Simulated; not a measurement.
**[NH$_{2}$···H···Si], triplet: the ladder up to RCCSDT(Q)**

Geometry: a point of a hydrogen-transfer path between rigid fragments, not a stationary point.

```xyz
5

N    -1.7737   -0.0126   -0.0197
H    -2.0710    0.9552   -0.0197
H    -2.0710   -0.4149    0.8606
H    -0.3927   -0.0126   -0.0197
Si    1.0473   -0.0126   -0.0197
```

Basis cc-pVDZ. Correlated methods freeze the noble-gas cores, which leaves 12 electrons in 41 orbitals. R marks a restricted (for open shells ROHF) determinant, U an unrestricted one. Active spaces: pair = (4e, 4o) about the gap.

Full CI isn't at hand for all of this; RCCSDT(Q) serves as the reference, and is uncertain by about the last step of the cluster series. The frozen core follows each run's orbitals, which can shift R against U totals by a few meV.

Unrestricted rows (U) aren't spin-pure: their determinants' ⟨S²⟩ exceeds S(S+1) by up to 0.20, so they mix in states of higher spin. HF rows are the lowest solutions found. Coupled cluster chose its determinant by trial CCSD, here up to 0.44 eV above the lowest Hartree–Fock solution of its kind, and MP2 stands on that determinant too.

```
UHF ⟨S²⟩                          : 2.198
T1 diagnostic (RCCSD)             : 0.0739
largest doubles amplitude (RCCSD) : 0.092
T1 diagnostic (UCCSD)             : 0.0485
```

```tsv
level	E − E(RCCSDT(Q)) (kcal/mol)	share of correlation (%)	wall time
UHF	179.44	9.21	–
RMP2	29.21	85.22	–
UMP2	34.82	82.38	–
RCCSD	8.49	95.71	–
UCCSD	7.20	96.36	–
RCCSD(T)	1.76	99.11	16 s
UCCSD(T)	2.39	98.79	39 s
BCCD(T)*	2.13	98.92	13 s
RCCSDT	0.75	99.62	–
UCCSDT	0.77	99.61	–
UCCSDT(Q)	0.02	99.99	78 s
CASSCF (pair space)	173.12	12.41	–
NEVPT2 (pair space)	25.78	86.96	3.9 s
MRCISD (pair space)	19.99	89.89	–
MRCISD+Q (pair space)	3.55	98.20	4.7 s
```

An asterisk marks runs whose energy the program itself flagged as in doubt.

The correlation energy at RCCSDT(Q), counted from the determinant under the R cluster runs, is -8.571 eV. That run took 70 s on 1 thread of Arm Neoverse V1, shared host.

Run but not shown, since their state or frozen core can't be matched to the reference's or they repeat it: RHF, CISD.

Times hold each run's SCF and search for its determinant on a shared host, so for small cases they say little of a method's own cost; they ran on 1 thread of Arm Neoverse V1.
